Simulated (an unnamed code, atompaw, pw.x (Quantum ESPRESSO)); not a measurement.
**From atom to crystal: PAW (atompaw) potential for protactinium (Pa)**

```json
{
  "Element": "Pa (Z = 91)",
  "Generator": "atompaw 4.2.0.5",
  "Type": "PAW",
  "Functional": "PBEsol",
  "Relativity": "scalar-relativistic",
  "Frozen core": "[Xe] 4f14 5d10",
  "Valence charge": "13",
  "Reference configuration": "5f2 6s2 6p6 6d1 7s2 7p0",
  "Partial waves": "6s (bound); 7s (bound); 6p (bound); 7p (bound, empty); 6d (bound); 6d channel at 1.15 Ry; 5f (bound); 5f channel at 4.65 Ry",
  "Local potential": "bessel scheme, radius 2.20 bohr",
  "Core correction": "smooth core density matched at 1.70 bohr",
  "Augmentation charge": "sinc compensation charge, radius 2.25 bohr; PAW radius 3.00 bohr; waves and projectors: bloechl"
}
```

Atomic tests: cutoffs needed: 25 Ry and 30 Ry (the cutoffs (Ry, on a coarse ladder) from which the occupation-weighted sum of valence levels, in a spherical-Bessel basis at the reference potential, stays within 10 and 1 mRy of its value at 400 Ry); ghost test: no extra level below or beside the all-electron valence levels (s, p, d, f tested) (spherical-Bessel basis up to 400 Ry, 20 bohr box); lowest eigenvalue of the overlap operator: 0.39 (s channel).

Crystal test: fcc Pa in pw.x 7.5, no spin, 12³ k-points, Fermi–Dirac smearing 0.01 Ry, cutoffs 40/400 Ry. The reference is all-electron LAPW (unnamed code) with the same functional, mesh and smearing; V0 and B0 come from Birch–Murnaghan fits to the pressures at five volumes. Errors are pseudo minus all-electron; Δ is the rms difference of the E(V) curves that follow from these fits, minima aligned, over ±6 % about the mean V0. Mesh and smearing are coarse, so the numbers serve the comparison and aren't converged zero-temperature values; the lattice is a test structure that the element need not adopt.

All-electron: a0 = 4.582 Å (V0 = 24.06 Å³/atom), B0 = 105.5 GPa.

How far does the potential miss the all-electron equation of state?

mean pressure error (GPa): +0.84; a0 (Å): 4.597; a0 error (%): +0.32; B0 error (%): +0.2; Δ (meV/atom): 5.3.

```csv
V (Å³/atom),P all-electron (GPa),P pseudo (GPa)
23.947,0.49,1.54
24.577,-2.16,-1.22
25.207,-4.48,-3.64
25.837,-6.50,-5.77
26.467,-8.28,-7.63
```

At the middle volume, how do free energy and pressure move when the wave cutoff is lowered (ecutrho held at 400 Ry)?

```
cutoff (Ry)  shift of F (meV/atom)  shift of P (GPa)
         18                 +937.9            -22.10
         24                  +89.6             -2.28
         32                   +6.2             -0.20
```

Input at the middle volume:

```
&control
  calculation='scf', prefix='x', pseudo_dir='./', outdir='./tmp', tstress=.true., disk_io='none'
/
&system
  ibrav=0, nat=1, ntyp=1, ecutwfc=40, ecutrho=400, nbnd=14,
  occupations='smearing', smearing='fd', degauss=0.01
/
&electrons
  conv_thr=1e-09, mixing_beta=0.4, electron_maxstep=70
/
ATOMIC_SPECIES
Pa 1.0 Pa.UPF
CELL_PARAMETERS angstrom
  0.00000000 2.32718221 2.32718221
  2.32718221 0.00000000 2.32718221
  2.32718221 2.32718221 0.00000000
ATOMIC_POSITIONS crystal
Pa 0.0000 0.0000 0.0000
K_POINTS automatic
12 12 12 0 0 0
```

```bash
pw.x < Pa.scf.in > Pa.scf.out
```

Lines of the output:

```
Message from routine setup:
     using ibrav=0 with symmetry is DISCOURAGED, use correct ibrav instead
     lattice parameter (alat)  =       6.2193  a.u.
     unit-cell volume          =     170.1053 (a.u.)^3
     number of electrons       =        13.00
     number of Kohn-Sham states=           14
     kinetic-energy cutoff     =      40.0000  Ry
     charge density cutoff     =     400.0000  Ry
     scf convergence threshold =      1.0E-09
     Exchange-correlation= SLA PW PSX PSC
     number of k points=    72  Fermi-Dirac smearing, width (Ry)=  0.0100
     iteration #  1     ecut=    40.00 Ry     beta= 0.40
     total energy              =    -982.83260868 Ry
     estimated scf accuracy    <       0.58045140 Ry
     iteration #  2     ecut=    40.00 Ry     beta= 0.40
     total energy              =    -982.99092691 Ry
     estimated scf accuracy    <       0.00588710 Ry
     iteration #  3     ecut=    40.00 Ry     beta= 0.40
     c_bands:  1 eigenvalues not converged
     c_bands:  1 eigenvalues not converged
     c_bands:  1 eigenvalues not converged
     total energy              =    -983.00436976 Ry
     estimated scf accuracy    <       0.01914811 Ry
     iteration #  4     ecut=    40.00 Ry     beta= 0.40
     total energy              =    -983.00581360 Ry
     estimated scf accuracy    <       0.00462304 Ry
     iteration #  5     ecut=    40.00 Ry     beta= 0.40
     total energy              =    -983.00524734 Ry
     estimated scf accuracy    <       0.00014196 Ry
     iteration #  6     ecut=    40.00 Ry     beta= 0.40
     c_bands:  1 eigenvalues not converged
     total energy              =    -983.00495221 Ry
     estimated scf accuracy    <       0.00001617 Ry
     iteration #  7     ecut=    40.00 Ry     beta= 0.40
     total energy              =    -983.00501797 Ry
     estimated scf accuracy    <       0.00000037 Ry
     iteration #  8     ecut=    40.00 Ry     beta= 0.40
     total energy              =    -983.00500909 Ry
     estimated scf accuracy    <       0.00002237 Ry
     iteration #  9     ecut=    40.00 Ry     beta= 0.40
     total energy              =    -983.00501397 Ry
     estimated scf accuracy    <       0.00000055 Ry
     iteration # 10     ecut=    40.00 Ry     beta= 0.40
     total energy              =    -983.00501407 Ry
     estimated scf accuracy    <          5.1E-09 Ry
     iteration # 11     ecut=    40.00 Ry     beta= 0.40
     total energy              =    -983.00501408 Ry
     estimated scf accuracy    <          4.3E-09 Ry
     iteration # 12     ecut=    40.00 Ry     beta= 0.40
     the Fermi energy is    19.8188 ev
!    total energy              =    -983.00501408 Ry
     estimated scf accuracy    <          2.5E-10 Ry
     smearing contrib. (-TS)   =      -0.00842587 Ry
     The total energy is F=E-TS. E is the sum of the following terms:
     one-electron contribution =      11.28250409 Ry
     hartree contribution      =       7.44803037 Ry
     xc contribution           =     -16.43069965 Ry
     ewald contribution        =     -88.09550084 Ry
     one-center paw contrib.   =    -897.20092218 Ry
     convergence has been achieved in  12 iterations
          total   stress  (Ry/bohr**3)                   (kbar)     P=      -36.40
     Message from routine punch:
     Nothing written, as per user request (disk_io='none')
```

The run at the middle volume (72 k-points, 12 iterations) took about 16 s on one core of a shared host (AMD EPYC 9R45 96-Core Processor, 96 threads, 376 GiB, load 10).
